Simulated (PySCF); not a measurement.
Molecule: `C=C([O-])[S@](C)=O`, [C₃H₅O₂S]-.

Cartesian coordinates in Å; atom numbers follow the order of the lines, from 1:
```xyz
11

C    -1.902    0.193    0.159
C    -0.795    0.014    0.878
O    -0.321    0.386    1.956
S     0.458   -1.188   -0.075
C     1.672    0.199   -0.279
O    -0.046   -1.500   -1.452
H    -2.021   -0.295   -0.791
H    -2.700    0.835    0.502
H     1.254    0.917   -0.977
H     1.793    0.636    0.706
H     2.614   -0.194   -0.653
```

Total charge -1.

Frames of a GFN2-xTB Langevin trajectory at 300 K; GIAO PBE0/pcSseg-1 shieldings in PySCF 2.14.0 with density-fitted response routines, gas phase, non-relativistic; equivalent atoms averaged within each frame.

δ = σ(ref) − σ, references computed at the same level: TMS for $^{13}$C (186.93 ppm), $^{1}$H (31.72 ppm); $^{17}$O (336.08 ppm) vs H2O; $^{33}$S (503.73 ppm) vs CS2. The references are static minima.

Q: How do the shifts (ppm) fluctuate along the trajectory?

A: 
| time (fs) | C2 | C1 | C5 | O3 | O6 | S4 | H7 | H9/H10/H11 | H8 |
| --- | --- | --- | --- | --- | --- | --- | --- | --- | --- |
| 250 | 182.1 | 60.5 | 28.0 | 278.6 | 62.5 | 309 | 3.28 | 1.55 | 1.48 |
| 425 | 186.2 | 59.5 | 41.2 | 285.4 | 68.6 | 413 | 2.94 | 1.44 | 3.87 |
| 625 | 172.6 | 40.5 | 43.6 | 267.3 | 76.8 | 416 | 1.71 | 2.33 | 2.78 |
| 800 | 177.6 | 48.2 | 40.8 | 269.2 | 69.5 | 383 | 1.76 | 2.01 | 3.78 |
| 1000 | 180.4 | 51.2 | 47.3 | 261.2 | 72.2 | 400 | 3.16 | 2.31 | 3.12 |
| mean of frames | 179.8 | 52.0 | 40.2 | 272.3 | 69.9 | 384 | 2.57 | 1.93 | 3.01 |
| standard deviation | 5.1 | 8.3 | 7.3 | 9.6 | 5.2 | 44 | 0.77 | 0.42 | 0.97 |

5 frames give an uncertainty of the mean of about the standard deviation over 2.2 at best, since frames this close in time may not be independent; classical motion lacks zero-point vibration, and the reference would need the same averaging.

Run times: 5 timed runs behind this (PBE0/pcSseg-1 NMR shielding; inputs of 11 atoms) took 21 to 24 s of wall time each (median 22 s), on one thread of Intel Xeon at 2.5 GHz. The hosts were shared, so the times are rough.
